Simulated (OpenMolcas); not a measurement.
**HS (SMILES [SH]): a chain of runs**

Aim: a series of 9 runs (ROHF/pcseg-0, CASSCF(7,5)/pcseg-0, CASPT2(7,5)/pcseg-0, CASPT2[IPEA 0](7,5)/pcseg-0, SC-NEVPT2(7,5)/pcseg-0, PC-NEVPT2(7,5)/pcseg-0, MC-PDFT[tPBE](7,5)/pcseg-0, MRCI(7,5)/pcseg-0, and more) of HS. 

The results are computed with OpenMolcas 26.06.

### Step 1. The molecule

HS: 2 atoms, total charge 0, spin state doublet. SMILES: `[SH]`. The S1–H2 distance was set to 1.682 Å, away from the relaxed value.

Bond lengths: S1–H2 1.682 Å.

### Step 2. A single-point energy at ROHF/pcseg-0 (run 1)

Input file step1.inp:

```
&GATEWAY
 BasLib = $CurrDir
 Coord
 2
 angstrom
 S        0.861880      -0.281728       0.443211
 H       -0.574560       0.187810      -0.295460
 Basis = pcseg-0
 Group = NoSym

&SEWARD

&SCF
 UHF
 Spin = 2
 PrOrbitals = 1 1

&RASSCF
 FileOrb = $Project.UnaOrb
 Spin = 2
 Nactel = 1 0 0
 Inactive = 8
 Ras2 = 1
 OutOrbitals = Canonical
 OrbListing = Nothing
```

The basis set pcseg-0 is read from a file made from the Basis Set Exchange's data (not shown).

Command:

```sh
export MOLCAS_MEM=1860
pymolcas step1.inp > step1.log
```

Output:

```text
--- Start Module: gateway ---
[...]
--- Stop Module: gateway /rc=_RC_ALL_IS_WELL_ ---
[...]
      Basis functions           15
[...]
--- Start Module: scf ---
[...]
       Convergence after  11 Iterations
[...]
::    Total SCF energy                               -397.5472312722
[...]
      Total spin, S                                     0.5282803459
[...]
--- Stop Module: scf /rc=_RC_ALL_IS_WELL_ ---
--- Start Module: rasscf ---
[...]
      Number of active orbitals                  1
[...]
      Spin quantum number                      0.5
[...]
      Active orbitals                            1
[...]
      Number of CSFs                             1
[...]
      Number of root(s) required                 1
[...]
      Convergence after  6 iterations
[...]
      printout of CI-coefficients larger than  0.05 for root  1
      energy=    -397.545444
      conf/sym  1     Coeff  Weight
             1  u   1.00000 1.00000
      Natural orbitals and occupation numbers for root  1
      sym 1:   1.000000
      ************************************************************************************************************************
      *                                                    Final results                                                     *
[...]
::    RASSCF root number  1 Total energy:   -397.54544364
[...]
      Total electronic charge=   17.000000
      Total            charge=   -0.000000
[...]
      Dipole Moment (debye):
      Origin of the operator (angstrom)=    0.8180   -0.2674    0.4206
                   X= -1.0123E+00               Y=  3.3089E-01               Z= -5.2056E-01           Total=  1.1854E+00
      Quadrupole Moment (debye*angstrom):
[...]
--- Stop Module: rasscf /rc=_RC_ALL_IS_WELL_ ---
[...]
```

Run time: 1.4 s. Hardware: 1 thread of Intel Xeon 6975P-C (Granite Rapids), shared host; peak memory 0.37 GiB.

### Step 3. The energy at CASSCF(7,5)/pcseg-0 (run 2)

Input file step2.input:

```
&GATEWAY
  BASLIB
  $CurrDir
  COORD
  2
  angstrom
  S        0.861880      -0.281728       0.443211
  H       -0.574560       0.187810      -0.295460
  BASIS
  pcseg-0
  GROUP
  NoSym

&SEWARD

&RASSCF
  FILEORB
  $CurrDir/step1.RasOrb
  SPIN
  2
  NACTEL
  7 0 0
  INACTIVE
  5
  RAS2
  5
  ORBLISTING
  Nothing
```

The basis set pcseg-0 is read from a file made from the Basis Set Exchange's data (not shown).

Command:

```sh
export MOLCAS_MEM=1860
pymolcas step2.input > step2.log
```

Output:

```text
--- Start Module: gateway ---
[...]
--- Stop Module: gateway /rc=_RC_ALL_IS_WELL_ ---
--- Start Module: seward ---
[...]
      Basis functions           15
--- Stop Module: seward /rc=_RC_ALL_IS_WELL_ ---
--- Start Module: rasscf ---
[...]
      Number of active orbitals                  5
[...]
      Spin quantum number                      0.5
[...]
      Active orbitals                            5
[...]
      Number of CSFs                            40
[...]
      Number of root(s) required                 1
[...]
      Convergence after  8 iterations
[...]
      printout of CI-coefficients larger than  0.05 for root  1
      energy=    -397.577772
      conf/sym  11111     Coeff  Weight
             1  222u0  -0.97821 0.95690
             8  2u2du  -0.05808 0.00337
            22  202u2  -0.19385 0.03758
      Natural orbitals and occupation numbers for root  1
      sym 1:   1.998718   1.920332   1.999613   1.000000   0.081338
      ************************************************************************************************************************
      *                                                    Final results                                                     *
[...]
::    RASSCF root number  1 Total energy:   -397.57777232
[...]
      Total electronic charge=   17.000000
      Total            charge=   -0.000000
[...]
      Dipole Moment (debye):
      Origin of the operator (angstrom)=    0.8180   -0.2674    0.4206
                   X= -8.0748E-01               Y=  2.6395E-01               Z= -4.1524E-01           Total=  9.4558E-01
      Quadrupole Moment (debye*angstrom):
[...]
--- Stop Module: rasscf /rc=_RC_ALL_IS_WELL_ ---
[...]
```

It took 1.1 s on 1 thread of Intel Xeon 6975P-C (Granite Rapids), shared host; peak memory 0.37 GiB.

Runs 3 to 4 aren't shown in full; the table further down has their settings and results.

### Step 4. A single-point energy at SC-NEVPT2(7,5)/pcseg-0 (run 5)

Input file step5.input:

```
>>> EXPORT MOLCAS_PRINT=2

&GATEWAY
  BASLIB=$CurrDir
  COORD
  2
  angstrom
  S        0.861880      -0.281728       0.443211
  H       -0.574560       0.187810      -0.295460
  BASIS=pcseg-0
  GROUP=NoSym

&SEWARD

&RASSCF
  FILEORB=$CurrDir/step2.RasOrb
  SPIN=2
  NACTEL=7 0 0
  INACTIVE=5
  RAS2=5
  ORBLISTING=Nothing

&CASPT2
  SC-NEVPT2
  FROZEN=5
```

The basis set pcseg-0 is read from a file made from the Basis Set Exchange's data (not shown).

Command:

```sh
export MOLCAS_MEM=1860
pymolcas step5.input > step5.log
```

Output:

```text
--- Start Module: gateway ---
[...]
--- Stop Module: gateway /rc=_RC_ALL_IS_WELL_ ---
[...]
      Basis functions           15
[...]
--- Start Module: rasscf ---
[...]
      Number of active orbitals                  5
[...]
      Spin quantum number                      0.5
[...]
      Active orbitals                            5
[...]
      Number of CSFs                            40
[...]
      Number of root(s) required                 1
[...]
      Convergence after  4 iterations
[...]
      printout of CI-coefficients larger than  0.05 for root  1
      energy=    -397.577772
      conf/sym  11111     Coeff  Weight
             1  222u0  -0.97821 0.95690
             8  2u2du  -0.05808 0.00337
            22  202u2  -0.19385 0.03758
      Natural orbitals and occupation numbers for root  1
      sym 1:   1.998718   1.920331   1.999613   1.000000   0.081338
      ************************************************************************************************************************
      *                                                    Final results                                                     *
[...]
::    RASSCF root number  1 Total energy:   -397.57777232
[...]
      Total electronic charge=   17.000000
      Total            charge=   -0.000000
[...]
      Dipole Moment (debye):
      Origin of the operator (angstrom)=    0.8180   -0.2674    0.4206
                   X= -8.0749E-01               Y=  2.6395E-01               Z= -4.1524E-01           Total=  9.4559E-01
      Quadrupole Moment (debye*angstrom):
[...]
--- Stop Module: rasscf /rc=_RC_ALL_IS_WELL_ ---
--- Start Module: caspt2 ---
[...]
 ###    WARNING: User changed nr of frozen orbitals.                         ###
 ###############################################################################
[...]
      E2 (Variational):          -0.0226200509
[...]
      E2 (Variational):          -0.0224125015
      Total energy:            -397.6001848256
[...]
      Reference weight:           0.99246
[...]
::    SC-NEVPT2 Root  1     Total energy:   -397.60018483
[...]
--- Stop Module: caspt2 /rc=_RC_ALL_IS_WELL_ ---
[...]
```

It took 1.1 s on 1 thread of Intel Xeon 6975P-C (Granite Rapids), shared host; peak memory 0.37 GiB.

Runs 6 to 8 aren't shown in full; the table further down has their settings and results.

### Step 5. The energy at MRACPF(7,5)/pcseg-0 (run 9)

Input file step9.inp:

```
* HS MR-ACPF
>>> EXPORT MOLCAS_PRINT=2

&gateway
 baslib=$CurrDir
 coord
 2
 angstrom
 S        0.861880      -0.281728       0.443211
 H       -0.574560       0.187810      -0.295460
 basis=pcseg-0
 group=NoSym

&seward

&rasscf
 fileorb=$CurrDir/step2.RasOrb
 spin=2
 nactel=7 0 0
 inactive=5
 ras2=5
 orblisting=Nothing

&motra
 lumorb
 frozen=5

&guga
 electrons=7
 spin=2
 inactive=0
 active=5
 ciall=1

&mrci
 acpf
```

The basis set pcseg-0 is read from a file made from the Basis Set Exchange's data (not shown).

Command:

```sh
export MOLCAS_MEM=1860
pymolcas step9.inp > step9.log
```

Output:

```text
--- Start Module: gateway ---
[...]
--- Stop Module: gateway /rc=_RC_ALL_IS_WELL_ ---
[...]
      Basis functions           15
[...]
      Number of active orbitals                  5
[...]
      Spin quantum number                      0.5
[...]
      Active orbitals                            5
[...]
      Number of CSFs                            40
[...]
      Number of root(s) required                 1
[...]
      Convergence after  4 iterations
[...]
      printout of CI-coefficients larger than  0.05 for root  1
      energy=    -397.577772
      conf/sym  11111     Coeff  Weight
             1  222u0  -0.97821 0.95690
             8  2u2du  -0.05808 0.00337
            22  202u2  -0.19385 0.03758
      Natural orbitals and occupation numbers for root  1
      sym 1:   1.998718   1.920331   1.999613   1.000000   0.081338
      ************************************************************************************************************************
      *                                                    Final results                                                     *
[...]
::    RASSCF root number  1 Total energy:   -397.57777232
[...]
      Dipole Moment (debye):
      Origin of the operator (angstrom)=    0.8180   -0.2674    0.4206
                   X= -8.0749E-01               Y=  2.6395E-01               Z= -4.1524E-01           Total=  9.4559E-01
      Quadrupole Moment (debye*angstrom):
[...]
      *** WARNING: Default frozen orbitals is overwritten by user input.
      *** Default values:   5
[...]
--- Start Module: guga ---
[...]
--- Stop Module: guga /rc=_RC_ALL_IS_WELL_ ---
--- Start Module: mrci ---
[...]
       USE THE DEFAULT ACPF G-VALUE GFAC=  0.28571428571428570
[...]
    MR ACPF CALCULATION.
[...]
            REFERENCE CI ENERGY:  -397.57777232
[...]
        ACPF CORRELATION ENERGY:    -0.03006725
                    ACPF ENERGY:  -397.60783958
[...]
      Total electronic charge=   17.000000
      Total            charge=   -0.000000
[...]
  ACPF State   1     Total energy:   -397.60783958
[...]
--- Stop Module: mrci /rc=_RC_ALL_IS_WELL_ ---
[...]
```

It took 1.2 s on 1 thread of Intel Xeon 6975P-C (Granite Rapids), shared host; peak memory 0.37 GiB.

### Step 6. The series

```tsv
run	level	active rule	inactive	energy (Eh)	dipole moment (D) of the reference	wall time
1	ROHF/pcseg-0	–	–	-397.545444	1.19	1.4 s
2	CASSCF(7,5)/pcseg-0	full valence	5	-397.577772	0.95	1.1 s
3	CASPT2(7,5)/pcseg-0	full valence	5	-397.602707	0.95	1.1 s
4	CASPT2[IPEA 0](7,5)/pcseg-0	full valence	5	-397.603321	0.95	1.1 s
5	SC-NEVPT2(7,5)/pcseg-0	full valence	5	-397.600185	0.95	1.1 s
6	PC-NEVPT2(7,5)/pcseg-0	full valence	5	-397.600392	0.95	1.1 s
7	MC-PDFT[tPBE](7,5)/pcseg-0	full valence	5	-398.060019	0.95	1.2 s
8	MRCI(7,5)/pcseg-0	full valence	5	-397.607554	0.95	1.1 s
9	MRACPF(7,5)/pcseg-0	full valence	5	-397.607840	0.95	1.2 s
```

### Step 7. Summary of results

```
                                                  quantity          value
                  run 9, MRACPF(7,5)/pcseg-0: total energy  -397.60784 Eh
run 9, MRACPF(7,5)/pcseg-0: dipole moment (CASSCF density)         0.95 D
```

**Reading.** Below the ROHF energy at the same shape and in the same basis (pcseg-0): CASSCF(7,5) -32.3 mEh; CASPT2(7,5) -57.3 mEh; CASPT2[IPEA 0](7,5) -57.9 mEh; SC-NEVPT2(7,5) -54.7 mEh; PC-NEVPT2(7,5) -54.9 mEh; MRCI(7,5) -62.1 mEh. Active-space methods hold only the correlation inside their space unless a perturbation or CI step follows. All runs together took 10 s, the longest 1.4 s.
